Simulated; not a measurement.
# H2O2 (SMILES OO): RPA@PBE0/def2-TZVPP

What is the energy change on altering one bond length of H2O2 at RPA@PBE0/def2-TZVPP? 

The results are computed with an electronic-structure code.

### Step 1. The system as given

H2O2: 4 atoms, total charge 0, spin state singlet. As SMILES, `OO`. The shape is that of a PBE0-D4/def2-TZVP optimisation.

Bond lengths: O1–O2 1.426 Å, O1–H3 0.965 Å, O2–H4 0.965 Å. Angles: O1–O2–H4 101.1°, O2–O1–H3 101.1°.

### Step 2. A single-point energy at RPA@PBE0/def2-TZVPP

Contents of input.yaml:

```yaml
crystal:
  periodic: [false, false, false]
  atoms:
    - {symbol: O, position_ang: [-0.486800, -0.581100, 0.030600]}
    - {symbol: O, position_ang: [0.048300, 0.728400, 0.206900]}
    - {symbol: H, position_ang: [0.186400, -1.117000, 0.467400]}
    - {symbol: H, position_ang: [0.252100, 0.969800, -0.704900]}
basis:
  gaussian: {orbitals: def2-TZVPP}
hamiltonian: {xc: pbe0}
correlation: {method: rpa, frozen_orbitals: {H: 0, O: 1}}
accuracy: high
```

Launch:

```console
$ dft run input.yaml --threads 1 --pin off --max-ram 3480MiB --events-out events.jsonl --progress --plain --runs-dir runs
```

The log of the run:

```text
Warning: RAYON_NUM_THREADS=1 ignored (pool sized by the plan → 1); use --threads N
Functional definition: PBE0
  name "PBE0"
  parameter a = 0.25
  parameter kappa = 0.804
  parameter beta = 0.06672455060314922
  exchange = (1 - a)*pbe_x(kappa = kappa, mu = beta*pi^2/3) + a*exact_x
  correlation = pbe_c(beta = beta)
1537 factors; integrals over basis functions are off by at most 3.6e-9 eV
mean field evaluation 1: about -4119.1661 eV, gradient 3.7e1 eV
mean field evaluation 2: about -4119.1654 eV, gradient 3.7e1 eV
mean field evaluation 4: about -4121.3691 eV, gradient 3.0e0 eV
mean field evaluation 8: about -4121.3825 eV, gradient 2.6e-2 eV
mean field evaluation 16: about -4121.3825 eV, gradient 4.1e-6 eV
mean field -4121.38247817 eV, -151.4580124992 hartree, gradient 3.3e-8 eV, S^2 0.000000; 0 other end points of the search recorded, 0 dependent functions left out
2 core orbitals not correlated: weight in the atoms' cores, before any rotation towards them, 1.000 or more for the frozen orbitals, at most 0.000 for the correlated occupied ones
reference -4104.43325452 eV, -150.8351400187 hartree; 7, 7 occupied and 81, 81 virtual orbitals, 1537 factors
Total energy: -4123.27771050 eV, -151.5276610029 hartree
```

Wall time 5.1 s (1 thread of Arm Neoverse V2, shared host); peak memory 0.26 GiB.

### Step 3. The distorted shape at the same level

Contents of input.yaml:

```yaml
crystal:
  periodic: [false, false, false]
  atoms:
    - {symbol: O, position_ang: [-1.025388, -0.152357, -0.318858]}
    - {symbol: O, position_ang: [-0.490288, 1.157143, -0.142558]}
    - {symbol: H, position_ang: [0.186400, -1.117000, 0.467400]}
    - {symbol: H, position_ang: [-0.286488, 1.398543, -1.054358]}
basis:
  gaussian: {orbitals: def2-TZVPP}
hamiltonian: {xc: pbe0}
correlation: {method: rpa, frozen_orbitals: {H: 0, O: 1}}
accuracy: high
```

Launch:

```console
$ dft run input.yaml --threads 1 --pin off --max-ram 3480MiB --events-out events.jsonl --progress --plain --runs-dir runs
```

The log of the run, cut to the lines that bear on the results:

```text
Warning: RAYON_NUM_THREADS=1 ignored (pool sized by the plan → 1); use --threads N
[... 2 set-up lines as earlier in the session ...]
[...]
1514 factors; integrals over basis functions are off by at most 3.6e-9 eV
[...]
mean field -4117.70050551 eV, -151.3227024999 hartree, gradient 4.1e-8 eV, S^2 0.000000; 0 other end points of the search recorded, 0 dependent functions left out; unrestricted orbitals would lower it
[...]
unrestricted determinant -4101.67600985 eV, -150.7338131460 hartree, S^2 0.8480
2 core orbitals not correlated: weight in the atoms' cores, before any rotation towards them, 1.000 or more for the frozen orbitals, at most 0.000 for the correlated occupied ones
reference -4099.51373369 eV, -150.6543509631 hartree; 7, 7 occupied and 81, 81 virtual orbitals, 1514 factors
Total energy: -4119.74011428 eV, -151.3976567398 hartree
```

Run time: 5.7 s. Hardware: 1 thread of Arm Neoverse V2, shared host; peak memory 0.26 GiB.

### Step 4. Summary of results

Level: RPA@PBE0/def2-TZVPP, 2 core orbitals frozen.

| quantity | value |
| --- | --- |
| first shape: total energy | -151.52766 Eh |
| first shape: RPA correlation energy (valence) | -692.5 mEh |
| distorted shape: total energy | -151.39766 Eh |
| distorted shape: RPA correlation energy (valence) | -743.3 mEh |
| energy change with the O1–H3 bond stretched from 0.965 to 1.737 Å | 3.538 eV |

What this shows: One bond (distorted shape) is far stretched, which a spin-restricted single reference describes badly; a broken-symmetry solution may lie lower. With the O1–H3 bond stretched from 0.965 to 1.737 Å the energy rises by 3.54 eV (341 kJ/mol). The first shape isn't relaxed at this level, so the change isn't measured from a minimum. A restricted reference can't describe the breaking bond well at this length. The restricted solution (distorted shape) is unstable to spin breaking: an unrestricted one lies lower.
